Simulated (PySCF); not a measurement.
**doublet SiH5: levels of theory compared**

Wanted: a comparison of 4 runs (UB2PLYP/STO-3G, UMP2/STO-3G, ROCCSD(T)/STO-3G, FCI/STO-3G) of doublet SiH5. Input form: a Python script.

The results are computed with PySCF 2.14.0.

9 further runs of the same task are left out: 9 set aside as unsound or not needed.

**1. The molecule**

SiH5 has 6 atoms, charge 0, and is taken as a doublet. SMILES of the parent species: `[H][Si-]([H])([H])([H])[H]`. The shape is that of a GFN2-xTB optimisation. That shape belongs to the parent species and isn't relaxed for this state.

Bond lengths: Si1–H2 1.639 Å, Si1–H3 1.644 Å, Si1–H4 1.491 Å, Si1–H5 1.491 Å, Si1–H6 1.491 Å. Angles: H2–Si1–H3 179.9°, H2–Si1–H4 90.0°, H2–Si1–H5 90.0°, H2–Si1–H6 90.1°, H3–Si1–H4 89.9°, H3–Si1–H5 90.0°, H3–Si1–H6 90.0°, H4–Si1–H5 120.1°, H4–Si1–H6 120.0°, H5–Si1–H6 120.0°.

**2. The energy at UB2PLYP/STO-3G (run 1)**

calc.py

```python
from pyscf import gto, dft, mp

mol = gto.M(
    atom='''
Si  -0.000240   0.000230   0.001470
H   -0.019890  -0.007790   1.639910
H    0.021790   0.007860  -1.642440
H    1.490630   0.011850   0.019200
H   -0.757550   1.285100  -0.002620
H   -0.734730  -1.297250  -0.015520
''',
    charge=0,
    max_memory=1860,
    basis='sto-3g',
    verbose=3,
    spin=1,
)

mf = dft.UKS(mol)
mf.xc = '0.53*HF + 0.47*B88, 0.73*LYP'
mf.conv_tol = 1e-10
mf.grids.level = 5
mf.kernel()
if not mf.converged:
    mf = mf.newton().run(mf.mo_coeff, mf.mo_occ)

pt = mp.MP2(mf, frozen=5).run()
e_final = mf.e_tot + 0.27 * pt.e_corr
print('PT2 part  %.8f' % (0.27 * pt.e_corr))
print('Final energy', e_final)
```

On the command line:

```
$ OMP_NUM_THREADS=1 python calc.py
```

Output:

```text
converged SCF energy = -288.773410066231  <S^2> = 0.78676707  2S+1 = 2.0364352
E(UMP2) = -288.841426844454  E_corr = -0.068016778222274
E(SCS-UMP2) = -288.853424744122  E_corr = -0.0800146778910798
PT2 part  -0.01836453
Final energy -288.7917745963514
```

It took 2.4 s on 1 thread of Arm Neoverse V2, shared host; peak memory 0.18 GiB.

**3. A single-point energy at UMP2/STO-3G (run 2)**

start.xyz

```xyz
6

Si    -0.000240     0.000230     0.001470
H     -0.019890    -0.007790     1.639910
H      0.021790     0.007860    -1.642440
H      1.490630     0.011850     0.019200
H     -0.757550     1.285100    -0.002620
H     -0.734730    -1.297250    -0.015520
```

run.py

```python
from pyscf import gto, mp

molecule = gto.M(
    atom='start.xyz',
    basis='sto-3g',
    max_memory=1860,
    verbose=3,
    spin=1,
    charge=0,
)

calc0 = molecule.UHF()
calc0.conv_tol = 1e-10
calc0.kernel()
if not calc0.converged:
    calc0 = calc0.newton().run(calc0.mo_coeff, calc0.mo_occ)

pt = mp.MP2(calc0, frozen=5).run()
e_final = pt.e_tot
print('E = %.10f Eh' % e_final)
```

On the command line:

```
$ OMP_NUM_THREADS=1 python run.py
```

Output:

```text
converged SCF energy = -288.316468572778  <S^2> = 0.83539428  2S+1 = 2.0836451
E(UMP2) = -288.366296356436  E_corr = -0.0498277836583841
E(SCS-UMP2) = -288.375092049701  E_corr = -0.0586234769229307
E = -288.3662963564 Eh
```

Run time: 0.52 s. Hardware: 1 thread of Arm Neoverse V2, shared host; peak memory 0.12 GiB.

Run 3 isn't shown in full; the table further down has it.

**4. A single-point energy at FCI/STO-3G (run 4)**

run.py

```python
from pyscf import gto, scf, mcscf

mol = gto.Mole()
mol.atom = '''
Si  -0.000240   0.000230   0.001470
H   -0.019890  -0.007790   1.639910
H    0.021790   0.007860  -1.642440
H    1.490630   0.011850   0.019200
H   -0.757550   1.285100  -0.002620
H   -0.734730  -1.297250  -0.015520
'''
mol.spin = 1
mol.charge = 0
mol.max_memory = 1860
mol.verbose = 3
mol.basis = 'sto-3g'
mol.build()

hf = scf.ROHF(mol)
hf.conv_tol = 1e-10
hf.kernel()
if not hf.converged:
    hf = hf.newton().run(hf.mo_coeff, hf.mo_occ)

cas = mcscf.CASCI(hf, hf.mo_coeff.shape[-1] - 5, (mol.nelec[0] - 5, mol.nelec[1] - 5))  # full CI above the frozen core
cas.fix_spin_(ss=0.75)
cas.kernel()
e_final = cas.e_tot
print(f'total energy: {e_final:.8f} hartree')
```

On the command line:

```
$ OMP_NUM_THREADS=1 python run.py
```

Output:

```text
converged SCF energy = -288.297018325192
CASCI E = -288.401376838534  E(CI) = -15.4468959694206  S^2 = 0.7500000
total energy: -288.40137684 hartree
```

Wall time 0.66 s (1 thread of Arm Neoverse V2, shared host); peak memory 0.12 GiB.

**5. Overview of the runs**

```tsv
run	level	integration grid	energy (Eh)	dipole moment (D) of the reference	⟨S²⟩	wall time
1	UB2PLYP/STO-3G	5	-288.791775	0.01	0.787	2.4 s
2	UMP2/STO-3G	–	-288.366296	0.03	0.835	0.52 s
3	ROCCSD(T)/STO-3G	–	-288.401035	0.16	0.750	0.6 s
4	FCI/STO-3G	–	-288.401377	0.16	–	0.66 s
```

**6. Outcome**

| quantity | value |
| --- | --- |
| run 4: total energy | -288.40138 Eh |
| run 4: dipole moment (Hartree–Fock density) | 0.16 D |
| run 4: correlation energy (5 core orbitals frozen) | -104.4 mEh |

Against full CI in this basis: UMP2 +35.1 mEh; ROCCSD(T) +0.3 mEh. In runs 1, 2, 3, 4 the basis is minimal, so the values are rough. All runs together took 4.2 s, the longest 2.4 s.
